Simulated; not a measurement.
The same path of H2 + H5NSi (9 atoms, charge 0, multiplicity 1) was run twice with different band settings. Lost on the way: Si1–N2, H8–H9. Made: Si1–H8, N2–H9.

Level of theory: RKS PBE0-D4/def2-SVP.

Relaxed end points:

```xyz
9
Properties=species:S:1:pos:R:3
Si -0.294 0.526 0.039
N 0.045 -0.035 1.647
H -0.720 -0.370 2.223
H 0.712 0.476 2.215
H 1.010 0.729 -0.659
H -1.058 1.816 -0.063
H -1.102 -0.523 -0.652
H 1.721 -2.890 1.745
H 1.336 -2.232 1.685
```

```xyz
9
Properties=species:S:1:pos:R:3
Si 0.361 0.019 -0.445
N -0.007 -0.603 2.381
H -0.971 -0.858 2.591
H 0.219 0.188 2.983
H 0.548 0.343 -1.903
H 0.457 1.315 0.286
H -0.988 -0.604 -0.326
H 1.458 -0.923 -0.083
H 0.572 -1.380 2.697
```

Common settings: spring 5.0 eV/Å²; optimiser quadratic models (default); start path through a guess of the saddle point; force threshold 0.03 eV/Å; iteration limit 60; end points relaxed.

| run | movable images | climbing image |
| --- | --- | --- |
| 1 | 7 | yes |
| 2 | 8 | no |

What does each run give, and how far can it be trusted?

Run 1: converged after 22 iterations, highest image 1.810 eV above the first end. Neighbouring images differ by up to 1.4 eV, so the band resolves the path poorly. A vibrational analysis at the climbing image gives one clearly imaginary mode, 1341i cm⁻¹: a first-order saddle point.
Run 2: converged after 20 iterations, highest image 1.487 eV above the first end. No image climbed, so the highest image needn't sit at the top of the path.
The orbitals stay closed-shell, which can raise the energy where a bond breaks towards radicals; this wasn't checked here.

Wall-clock times: PBE0-D4/def2-SVP relaxation (2 runs, 9 atoms), 14 to 22 s each; PBE0-D4/def2-SVP vibrational analysis, 55 s; PBE0-D4/def2-SVP path search (2 runs, 9 atoms), 3.6 min each. They ran on one thread of Intel Xeon Platinum 8375C (Ice Lake). The times give a sense of scale, and aren't a controlled comparison. The hosts were shared, so the times are rough. The program was a development build.
